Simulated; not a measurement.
# A basis-limit estimate, worked out

The pair of CH5N (SMILES CN, atoms 1–7) and CH2O (SMILES C=O, atoms 8–11), both closed shells, in one local arrangement (a lower one may exist), relaxed at PBE0-D4/def2-TZVP:

C1  (0.759, 0.054, -1.556)
N2  (-0.467, 0.325, -0.825)
H3  (0.700, -0.773, -2.278)
H4  (1.557, -0.185, -0.848)
H5  (1.069, 0.950, -2.099)
H6  (-0.751, -0.492, -0.295)
H7  (-1.221, 0.545, -1.464)
C8  (-0.408, -0.094, 2.346)
O9  (-0.692, -1.171, 1.899)
H10  (-0.273, 0.059, 3.435)
H11  (-0.272, 0.782, 1.685)
(Å)

Both fragments are computed in the basis of the whole pair.

Program: an electronic-structure code. Basis: def2-TZVPPD and def2-QZVPPD. Cores are frozen in the correlated methods.

Energies in eV:

| quantity | pair | first fragment | second fragment |
| --- | --- | --- | --- |
| Hartree–Fock, triple zeta (X = 3) | -5692.04939 | -2592.10068 | -3099.86798 |
| Hartree–Fock, quadruple zeta (X = 4) | -5692.30268 | -2592.22106 | -3100.00089 |
| MP2 correlation, X = 3 | -21.88076 | -11.04631 | -10.76247 |
| MP2 correlation, X = 4 | -23.32270 | -11.73405 | -11.50757 |
| CCSD(T) correlation, X = 3 | -23.67901 | -12.11151 | -11.49456 |

Q: Work out the interaction energy at the basis limit: extrapolate Hartree–Fock as E(X) = E∞ + A exp(−7.88 √X) and the MP2 correlation as E(X) = E∞ + B X^−2.97 (the exponents that Neese and Valeev fitted for def2-TZVPP and QZVPP, reused here for the diffuse sets), then add CCSD(T) − MP2 in triple zeta.

A: Each step is linear, so take the differences first (pair − first fragment − second fragment): Hartree–Fock -0.08073 (X = 3) and -0.08073 (X = 4); MP2 correlation -0.07198 and -0.08108; CCSD(T) correlation -0.07294.
Two points give E∞ = E(4) + w [E(4) − E(3)], with w = 1/(exp(7.88 (2 − √3)) − 1) = 0.1377 for Hartree–Fock and w = 1/((4/3)^2.97 − 1) = 0.7407 for the correlation.
Hartree–Fock: -0.08073 + 0.1377 × 0.00000 = -0.0807 eV.
MP2 correlation: -0.08108 + 0.7407 × (-0.00910) = -0.0878 eV.
CCSD(T) − MP2: -0.07294 − (-0.07198) = -0.0010 eV.
Sum: -0.0807 + (-0.0878) + (-0.0010) = -0.1695 eV, or -3.91 kcal/mol. Plain CCSD(T) in triple zeta gives -0.1537 eV, so the larger basis shifts the result by -0.0158 eV.

No T1 diagnostic of these runs exceeds 0.017.

For scale, one of the runs: CCSD(T)/def2-TZVPPD, 270 basis functions, launched by `dft run in.yaml --threads 4 --pin off --events-out ev --progress --plain --max-ram 9574MiB`. Hardware: 4 CPU threads of an Arm Neoverse V1, shared host. Wall time 2.7 min; peak host memory 7.3 GiB.
